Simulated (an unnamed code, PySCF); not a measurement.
**Rock-salt MgSe: cohesive energy by level of theory**

No measured value is used here.

| level (code) | value (eV/atom) | cell (Å³/atom) |
|---|---|---|
| LDA (unnamed code) | 3.94 | 19.59 |
| PBE (PySCF) | 3.22 ± 0.04 | 21.04 |
| PBE-D3(BJ) (unnamed code) | 3.67 | 19.94 |
| r²SCAN (unnamed code) | 3.58 | 20.48 |
| PBE0 (unnamed code) | 3.36 | 20.42 |
| Hartree–Fock (PySCF) | 2.42 ± 0.09 | 21.42 |
| MP2 (PySCF) | 3.94 ± 0.1 | 19.97 |

Free atoms are spin-polarised, in the lowest state found; at levels without +SOC their spin–orbit coupling is left out.  A ± on a computed value is a rough bar: the spread of its extrapolation, a floor set from checks against published values, or a statistical error. Each level is taken at its own relaxed cell. Cutoffs and k meshes differ between the levels. The unnamed code's density-functional and Hartree–Fock values are scalar-relativistic unless marked +SOC, with PAW data made under PBE.

The unnamed code is a quantum-chemistry and plane-wave program.
